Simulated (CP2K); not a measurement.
**C4H6 (1-methylcyclopropene), step by step**

Aim: a structure relaxation (PM6), then a geometry optimisation (PM6), then a structure relaxation (PM6), then a geometry optimisation (PM6), then a structure relaxation (PM6), then a structure relaxation (PM6) of C4H6 (1-methylcyclopropene). 

The results are computed with CP2K 2026.2.

3 further runs of the same task are left out: 1 that didn't finish, 2 set aside as unsound or not needed.

## Step 1: The structure to begin with

C4H6 has 10 atoms, charge 0, and is taken as a singlet. As SMILES, `CC1=CC1`. One bond was lengthened or shortened from a relaxed shape. The run starts from this shape.

Bond lengths: C1–C2 1.465 Å, C2–C3 1.299 Å, C2–C4 1.502 Å, C3–C4 1.504 Å, C1–H5 1.089 Å, C1–H6 1.091 Å, C1–H7 1.091 Å, C3–H8 1.061 Å, C4–H9 1.086 Å, C4–H10 1.086 Å. Some angles: C1–C2–C3 152.9°, C1–C2–C4 142.6°, C3–C2–C4 64.5°, C2–C3–C4 64.3°, C2–C4–C3 51.2°, C2–C1–H5 110.9°, C2–C1–H6 109.9°, C2–C1–H7 109.9°, C2–C3–H8 151.5°, C4–C3–H8 144.1°.

## Step 2: A geometry optimisation at PM6 (held atoms (3, 2), held value 1.2986 angstrom, restraint k 0.5 a.u.) (run 1)

molecule.inp reads:

```
&global
   project molecule
   run_type GEO_OPT
   print_level LOW
&end global
&motion
   &geo_opt
      optimizer LBFGS
      max_iter 100
      max_force 0.001
      rms_force 6.7E-04
   &end geo_opt
   &constraint
      &collective
         colvar 1
         intermolecular T
         target [angstrom] 1.2986
         &restraint
            k 0.5
         &end restraint
      &end collective
   &end constraint
   &print
      &trajectory
         &each
            geo_opt 1
         &end each
      &end trajectory
      &forces ON
         &each
            geo_opt 1
         &end each
      &end forces
      &restart OFF
      &end restart
      &restart_history OFF
      &end restart_history
   &end print
&end motion
&force_eval
   method Quickstep
   &dft
      &qs
         method PM6
         eps_default 1.0E-10
         &se
            &coulomb
               cutoff [angstrom] 50
               rc_range [angstrom] 0
            &end coulomb
            &exchange
               cutoff [angstrom] 50
               rc_range [angstrom] 0
            &end exchange
         &end se
      &end qs
      &poisson
         periodic NONE
         poisson_solver ANALYTIC
      &end poisson
      &scf
         scf_guess ATOMIC
         eps_scf 1.0E-07
         max_scf 100
         added_mos 2
         &diagonalization
            algorithm STANDARD
         &end diagonalization
         &mixing
            method DIRECT_P_MIXING
            alpha 0.4
         &end mixing
      &end scf
      &print
         &moments
            periodic F
            reference COM
            max_moment 1
         &end moments
         &mulliken OFF
         &end mulliken
         &hirshfeld OFF
         &end hirshfeld
      &end print
   &end dft
   &subsys
      &cell
         abc 19.9 19.8 19.2
         periodic NONE
      &end cell
      &coord
         C      8.744765    11.123400     8.649310
         C      9.710115    10.214916     9.272565
         C     10.189245     9.035470     9.528890
         C     10.932915    10.188180    10.144330
         H      8.006265    10.568990     8.072620
         H      8.235125    11.706920     9.416970
         H      9.263025    11.821430     7.990810
         H     10.166115     7.978570     9.435360
         H     10.841165    10.380090    11.209190
         H     11.893735    10.487920     9.737150
      &end coord
      &colvar
         &distance
            atoms 3 2
         &end distance
      &end colvar
   &end subsys
&end force_eval
```

Launch:

```sh
OMP_NUM_THREADS=1 cp2k.psmp molecule.inp > molecule.out
```

Output:

```text
CP2K| version string:                                       CP2K version 2026.2
[...]
 GLOBAL| Method name                                                        CP2K
[...]
 GLOBAL| Run type                                                        GEO_OPT
[...]
                             - Atoms:                                         10
[...]
                             - Spherical basis functions:                     22
[...]
 Number of electrons:                                                         22
[...]
     1 P_Mix/Diag. 0.40E+00    0.0     0.78715016       -14.1510458749 -1.42E+01
[...]
  *** SCF run converged in    17 steps ***
[...]
 ENERGY| Total FORCE_EVAL ( QS ) energy [hartree]            -20.920495808348992
[...]
 OPT| Step number                                                              1
[...]
 OPT| Total energy [hartree]                                      -20.9209589144
[...]
 OPT| Step number                                                              9
[...]
 OPT| Total energy [hartree]                                      -20.9215918218
[...]
    10 DIIS/Diag.  0.53E-07    0.0     0.00000006       -20.9216826227 -8.53E-14
  *** SCF run converged in    10 steps ***
  Core-core repulsion energy [eV]:                           1382.56097436508799
  Core Hamiltonian energy [eV]:                              -907.04209397359875
  Two-electron integral energy [eV]:                        -2089.65363432827553
  Electronic energy [eV]:                                   -1951.86891113773640
  Total energy [eV]:                                         -569.30793677264842
  Atomic reference energy [eV]:                               571.48617102578760
  Heat of formation [kcal/mol]:                                50.23127916341109
[...]
 ENERGY| Total FORCE_EVAL ( QS ) energy [hartree]            -20.921594156727828
[...]
```

Run time: 0.62 s. Hardware: 1 thread of Arm Neoverse V1, shared host.

The path in brief:

```csv
step,energy from the first frame kept (eV)
1,0.0000
2,-0.0042
3,-0.0108
4,-0.0127
5,-0.0141
6,-0.0153
7,-0.0166
8,-0.0168
9,-0.0172
10,-0.0173
11,-0.0173
```

After the run. Bond lengths: C1–C2 1.448 Å, C2–C3 1.306 Å, C2–C4 1.512 Å, C3–C4 1.515 Å, C1–H5 1.102 Å, C1–H6 1.103 Å, C1–H7 1.103 Å, C3–H8 1.046 Å, C4–H9 1.085 Å, C4–H10 1.085 Å. Some angles: C1–C2–C3 153.2°, C1–C2–C4 142.2°, C3–C2–C4 64.6°, C2–C3–C4 64.3°, C2–C4–C3 51.1°, C2–C1–H5 111.7°, C2–C1–H6 111.3°, C2–C1–H7 111.3°, C2–C3–H8 153.5°, C4–C3–H8 142.2°.

## Step 3: A structure relaxation at PM6 (held atoms (3, 2), held value 1.6233 angstrom, restraint k 0.5 a.u.) (run 2)

mol.inp reads:

```
&GLOBAL
   PROJECT mol
   RUN_TYPE GEO_OPT
   PRINT_LEVEL LOW
&END GLOBAL

&FORCE_EVAL
   METHOD QUICKSTEP
   &DFT
      &QS
         METHOD PM6
         EPS_DEFAULT 1.0E-10
         &SE
            &COULOMB
               CUTOFF [angstrom] 50
               RC_RANGE [angstrom] 0
            &END COULOMB
            &EXCHANGE
               CUTOFF [angstrom] 50
               RC_RANGE [angstrom] 0
            &END EXCHANGE
         &END SE
      &END QS
      # isolated system
      &POISSON
         PERIODIC NONE
         POISSON_SOLVER ANALYTIC
      &END POISSON
      # SCF settings
      &SCF
         SCF_GUESS ATOMIC
         EPS_SCF 1.0E-07
         MAX_SCF 100
         ADDED_MOS 2
         &DIAGONALIZATION
            ALGORITHM STANDARD
         &END DIAGONALIZATION
         &MIXING
            METHOD DIRECT_P_MIXING
            ALPHA 0.4
         &END MIXING
      &END SCF
      &PRINT
         &MOMENTS
            PERIODIC F
            REFERENCE COM
            MAX_MOMENT 1
         &END MOMENTS
         &MULLIKEN OFF
         &END MULLIKEN
         &HIRSHFELD OFF
         &END HIRSHFELD
      &END PRINT
   &END DFT
   &SUBSYS
      # vacuum box
      &CELL
         ABC 19.9 19.8 19.2
         PERIODIC NONE
      &END CELL
      &COORD
         C      8.744765    11.123400     8.649310
         C      9.590314    10.509823     9.208474
         C     10.189245     9.035470     9.528890
         C     10.932915    10.188180    10.144330
         H      8.006265    10.568990     8.072620
         H      8.235125    11.706920     9.416970
         H      9.263025    11.821430     7.990810
         H     10.166115     7.978570     9.435360
         H     10.841165    10.380090    11.209190
         H     11.893735    10.487920     9.737150
      &END COORD
      &COLVAR
         &DISTANCE
            ATOMS 3 2
         &END DISTANCE
      &END COLVAR
   &END SUBSYS
&END FORCE_EVAL

# ionic moves
&MOTION
   &GEO_OPT
      OPTIMIZER LBFGS
      MAX_ITER 100
      MAX_FORCE 0.001
      RMS_FORCE 6.7E-04
   &END GEO_OPT
   &CONSTRAINT
      &COLLECTIVE
         COLVAR 1
         INTERMOLECULAR T
         TARGET [angstrom] 1.6233
         &RESTRAINT
            K 0.5
         &END RESTRAINT
      &END COLLECTIVE
   &END CONSTRAINT
   # extra output
   &PRINT
      &TRAJECTORY
         &EACH
            GEO_OPT 1
         &END EACH
      &END TRAJECTORY
      &FORCES ON
         &EACH
            GEO_OPT 1
         &END EACH
      &END FORCES
      &RESTART OFF
      &END RESTART
      &RESTART_HISTORY OFF
      &END RESTART_HISTORY
   &END PRINT
&END MOTION
```

Launch:

```sh
OMP_NUM_THREADS=1 cp2k.psmp -i mol.inp -o mol.out
```

Output:

```text
CP2K| version string:                                       CP2K version 2026.2
[...]
 GLOBAL| Method name                                                        CP2K
[...]
 GLOBAL| Run type                                                        GEO_OPT
[...]
                             - Atoms:                                         10
[...]
                             - Spherical basis functions:                     22
[...]
 Number of electrons:                                                         22
[...]
     1 P_Mix/Diag. 0.40E+00    0.0     0.78357012       -14.1224044542 -1.41E+01
[...]
  *** SCF run converged in    20 steps ***
[...]
 ENERGY| Total FORCE_EVAL ( QS ) energy [hartree]            -20.748646186046447
[...]
 OPT| Step number                                                              1
[...]
 OPT| Total energy [hartree]                                      -20.8419194619
[...]
 OPT| Step number                                                             13
[...]
 OPT| Total energy [hartree]                                      -20.8645344901
[...]
    12 DIIS/Diag.  0.62E-07    0.0     0.00000009       -20.8788312810 -9.24E-14
  *** SCF run converged in    12 steps ***
  Core-core repulsion energy [eV]:                           1358.27026109385451
  Core Hamiltonian energy [eV]:                              -902.88837235661197
  Two-electron integral energy [eV]:                        -2047.04756240194365
  Electronic energy [eV]:                                   -1926.41215355758391
  Total energy [eV]:                                         -568.14189246372928
  Atomic reference energy [eV]:                               571.48617102578760
  Heat of formation [kcal/mol]:                                77.12090185381436
[...]
 ENERGY| Total FORCE_EVAL ( QS ) energy [hartree]            -20.864543118488609
[...]
```

Run time: 0.68 s. Hardware: 1 thread of Arm Neoverse V1, shared host.

Step by step:

| step | energy from the first frame kept (eV) |
| --- | --- |
| 1 | 0.0000 |
| 2 | -0.2495 |
| 3 | -0.4083 |
| 4 | -0.4741 |
| 5 | -0.5483 |
| 6 | -0.5880 |
| 7 | -0.6078 |
| 8 | -0.6102 |
| 9 | -0.6124 |
| 10 | -0.6134 |
| 11 | -0.6147 |
| 12 | -0.6149 |
| 13 | -0.6154 |
| 14 | -0.6156 |
| 15 | -0.6156 |

After the run. Bond lengths: C1–C2 1.433 Å, C2–C3 1.534 Å, C2–C4 1.493 Å, C3–C4 1.496 Å, C1–H5 1.104 Å, C1–H6 1.105 Å, C1–H7 1.105 Å, C3–H8 1.027 Å, C4–H9 1.094 Å, C4–H10 1.094 Å. Some angles: C1–C2–C3 149.0°, C1–C2–C4 151.8°, C3–C2–C4 59.2°, C2–C3–C4 59.0°, C2–C4–C3 61.7°, C2–C1–H5 112.0°, C2–C1–H6 111.5°, C2–C1–H7 111.5°, C2–C3–H8 148.8°, C4–C3–H8 152.2°.

## Step 4: A geometry optimisation at PM6 (held atoms (3, 2), held value 1.9479 angstrom, restraint k 0.5 a.u.) (run 3)

qs.inp reads:

```
&GLOBAL
    PROJECT qs
    RUN_TYPE GEO_OPT
    PRINT_LEVEL LOW
&END GLOBAL

&FORCE_EVAL
    METHOD QS
    &DFT
        CHARGE 0
        MULTIPLICITY 1
        &QS
            METHOD PM6
            EPS_DEFAULT 1.0E-10
            &SE
                &COULOMB
                    CUTOFF [angstrom] 50
                    RC_RANGE [angstrom] 0
                &END COULOMB
                &EXCHANGE
                    CUTOFF [angstrom] 50
                    RC_RANGE [angstrom] 0
                &END EXCHANGE
            &END SE
        &END QS
        &POISSON
            PERIODIC NONE
            POISSON_SOLVER ANALYTIC
        &END POISSON
        # SCF settings
        &SCF
            SCF_GUESS ATOMIC
            EPS_SCF 1.0E-07
            MAX_SCF 100
            ADDED_MOS 2
            &DIAGONALIZATION
                ALGORITHM STANDARD
            &END DIAGONALIZATION
            &MIXING
                METHOD DIRECT_P_MIXING
                ALPHA 0.4
            &END MIXING
        &END SCF
        &PRINT
            &MOMENTS
                PERIODIC F
                REFERENCE COM
                MAX_MOMENT 1
            &END MOMENTS
            &MULLIKEN OFF
            &END MULLIKEN
            &HIRSHFELD OFF
            &END HIRSHFELD
        &END PRINT
    &END DFT
    # structure
    &SUBSYS
        &CELL
            ABC [angstrom] 19.9 19.8 19.2
            PERIODIC NONE
        &END CELL
        &COORD
            C      8.744765    11.123400     8.649310
            C      9.470549    10.804639     9.144403
            C     10.189245     9.035470     9.528890
            C     10.932915    10.188180    10.144330
            H      8.006265    10.568990     8.072620
            H      8.235125    11.706920     9.416970
            H      9.263025    11.821430     7.990810
            H     10.166115     7.978570     9.435360
            H     10.841165    10.380090    11.209190
            H     11.893735    10.487920     9.737150
        &END COORD
        &COLVAR
            &DISTANCE
                ATOMS 3 2
            &END DISTANCE
        &END COLVAR
    &END SUBSYS
&END FORCE_EVAL

&MOTION
    &GEO_OPT
        OPTIMIZER LBFGS
        MAX_ITER 100
        MAX_FORCE 0.001
        RMS_FORCE 6.7E-04
    &END GEO_OPT
    &CONSTRAINT
        &COLLECTIVE
            COLVAR 1
            INTERMOLECULAR T
            TARGET [angstrom] 1.9479
            &RESTRAINT
                K 0.5
            &END RESTRAINT
        &END COLLECTIVE
    &END CONSTRAINT
    &PRINT
        &TRAJECTORY
            &EACH
                GEO_OPT 1
            &END EACH
        &END TRAJECTORY
        &FORCES ON
            &EACH
                GEO_OPT 1
            &END EACH
        &END FORCES
        &RESTART OFF
        &END RESTART
        &RESTART_HISTORY OFF
        &END RESTART_HISTORY
    &END PRINT
&END MOTION
```

Launch:

```sh
OMP_NUM_THREADS=1 cp2k.psmp -i qs.inp > qs.out 2>&1
```

Output:

```text
CP2K| version string:                                       CP2K version 2026.2
[...]
 GLOBAL| Method name                                                        CP2K
[...]
 GLOBAL| Run type                                                        GEO_OPT
[...]
                             - Atoms:                                         10
[...]
                             - Spherical basis functions:                     22
[...]
 Number of electrons:                                                         22
[...]
     1 P_Mix/Diag. 0.40E+00    0.0     0.77094904       -13.5530413861 -1.36E+01
[...]
  *** SCF run converged in    49 steps ***
[...]
 ENERGY| Total FORCE_EVAL ( QS ) energy [hartree]            -20.144424839161577
[...]
 OPT| Step number                                                              1
[...]
 OPT| Total energy [hartree]                                      -20.5915175511
[...]
 OPT| Step number                                                             17
[...]
 OPT| Total energy [hartree]                                      -20.7522130613
[...]
    48 DIIS/Diag.  0.65E-07    0.0     0.00000010       -20.7669091371 -4.97E-14
  *** SCF run converged in    48 steps ***
  Core-core repulsion energy [eV]:                           1333.16220222861466
  Core Hamiltonian energy [eV]:                              -899.00598224838814
  Two-electron integral energy [eV]:                        -1998.50511205003704
  Electronic energy [eV]:                                   -1898.25853827340666
  Total energy [eV]:                                         -565.09633604479200
  Atomic reference energy [eV]:                               571.48617102578760
  Heat of formation [kcal/mol]:                               147.35310689195063
[...]
 ENERGY| Total FORCE_EVAL ( QS ) energy [hartree]            -20.752221928781154
[...]
```

It took 0.97 s on 1 thread of Arm Neoverse V1, shared host.

The path in brief:

| step | energy from the first frame kept (eV) |
| --- | --- |
| 1 | 0.0000 |
| 2 | -2.1834 |
| 3 | -3.1103 |
| 4 | -3.5441 |
| 5 | -3.9216 |
| 6 | -4.1006 |
| 7 | -4.2195 |
| 8 | -4.3213 |
| 9 | -4.3463 |
| 10 | -4.3624 |
| 11 | -4.3648 |
| 12 | -4.3665 |
| 13 | -4.3690 |
| 14 | -4.3705 |
| 15 | -4.3719 |
| 16 | -4.3723 |
| 17 | -4.3727 |
| 18 | -4.3730 |
| 19 | -4.3730 |

After the run. Bond lengths: C1–C2 1.416 Å, C2–C4 1.474 Å, C3–C4 1.470 Å, C1–H5 1.106 Å, C1–H6 1.108 Å, C1–H7 1.108 Å, C3–H8 1.012 Å, C4–H9 1.106 Å, C4–H10 1.106 Å. Some angles: C1–C2–C4 168.0°, C2–C4–C3 78.2°, C2–C1–H5 112.2°, C2–C1–H6 111.5°, C2–C1–H7 111.5°, C2–C4–H9 117.6°, C2–C4–H10 117.6°, C3–C4–H9 117.9°, C3–C4–H10 117.9°, C4–C3–H8 168.8°. A long bond or contact: C2–C3 1.857 Å.

## Step 5: A geometry optimisation at PM6 (held atoms (3, 2), held value 2.2726 angstrom, restraint k 0.5 a.u.) (run 4)

qs.inp reads:

```
&global
 project_name qs
 run_type GEO_OPT
 print_level LOW
&end global

&force_eval
 method QS
 &dft
  charge 0
  multiplicity 1
  &qs
   method PM6
   eps_default 1.0E-10
   &se
    &coulomb
     cutoff [angstrom] 50
     rc_range [angstrom] 0
    &end coulomb
    &exchange
     cutoff [angstrom] 50
     rc_range [angstrom] 0
    &end exchange
   &end se
  &end qs
  &poisson
   periodic NONE
   poisson_solver ANALYTIC
  &end poisson
  ! self-consistent field
  &scf
   scf_guess ATOMIC
   eps_scf 1.0E-07
   max_scf 100
   added_mos 2
   &diagonalization
    algorithm STANDARD
   &end diagonalization
   &mixing
    method DIRECT_P_MIXING
    alpha 0.4
   &end mixing
  &end scf
  ! extra output
  &print
   &moments
    periodic F
    reference COM
    max_moment 1
   &end moments
   &mulliken OFF
   &end mulliken
   &hirshfeld OFF
   &end hirshfeld
  &end print
 &end dft
 ! structure
 &subsys
  ! box in angstrom
  &cell
   abc [angstrom] 19.9 19.8 19.2
   periodic NONE
  &end cell
  &coord
   C      8.744765    11.123400     8.649310
   C      9.350748    11.099546     9.080312
   C     10.189245     9.035470     9.528890
   C     10.932915    10.188180    10.144330
   H      8.006265    10.568990     8.072620
   H      8.235125    11.706920     9.416970
   H      9.263025    11.821430     7.990810
   H     10.166115     7.978570     9.435360
   H     10.841165    10.380090    11.209190
   H     11.893735    10.487920     9.737150
  &end coord
  &colvar
   &distance
    atoms 3 2
   &end distance
  &end colvar
 &end subsys
&end force_eval

&motion
 &geo_opt
  optimizer LBFGS
  max_iter 100
  max_force 0.001
  rms_force 6.7E-04
 &end geo_opt
 &constraint
  &collective
   colvar 1
   intermolecular T
   target [angstrom] 2.2726
   &restraint
    k 0.5
   &end restraint
  &end collective
 &end constraint
 ! extra output
 &print
  &trajectory
   &each
    geo_opt 1
   &end each
  &end trajectory
  &forces ON
   &each
    geo_opt 1
   &end each
  &end forces
  &restart OFF
  &end restart
  &restart_history OFF
  &end restart_history
 &end print
&end motion
```

Launch:

```sh
OMP_NUM_THREADS=1 cp2k.psmp -i qs.inp > qs.out 2>&1
```

Output:

```text
CP2K| version string:                                       CP2K version 2026.2
 CP2K| Input file name                                                    qs.inp

[... 92 lines left out ...]
  Step     Update method      Time    Convergence         Total energy    Change
[... 112 lines left out ...]
  Heat of formation [kcal/mol]:                              1295.30603585564290
[... 5 lines left out ...]
 *  \___/     SCF run NOT converged. To continue the calculation regardless,   *
 *    |             please set the keyword IGNORE_CONVERGENCE_FAILURE.         *
[... 18 lines left out ...]
Backtrace for this error:
#0  0x5f0aa864f957 in ???
#1  0x5f0ac8f04cac in __pthread_kill_implementation
#2  0x5f0ac8eabfb7 in raise
#3  0x5f0ac8e95d37 in abort
#4  0x5f0aa8d22d83 in ???
#5  0x5f0aa8d24297 in ???
#6  0x5f0aa9bf99ab in ???
#7  0x5f0aa9c03c7b in ???
#8  0x5f0aa9a7555b in ???
#9  0x5f0aa8904d13 in ???
#10  0x5f0aa86fa0cf in ???
#11  0x5f0aaa1cf98b in ???
#12  0x5f0aaa1bc777 in ???
#13  0x5f0aaa1cabc3 in ???
#14  0x5f0aaa1bb537 in ???
#15  0x5f0aaa1ced83 in ???
#16  0x5f0aa8fd6f57 in ???
#17  0x5f0aa8fd9d0b in ???
#18  0x5f0aa86f0db3 in ???
#19  0x5f0aa86eef13 in ???
#20  0x5f0ac8e96573 in __libc_start_call_main
#21  0x5f0ac8e96657 in __libc_start_main_impl
#22  0x5f0aa86ef06f in ???
#23  0xffffffffffffffff in ???
```

It took 0.34 s on 1 thread of Arm Neoverse V1, shared host.

The run stopped without converging.

(Continued in part 2 of 2.)
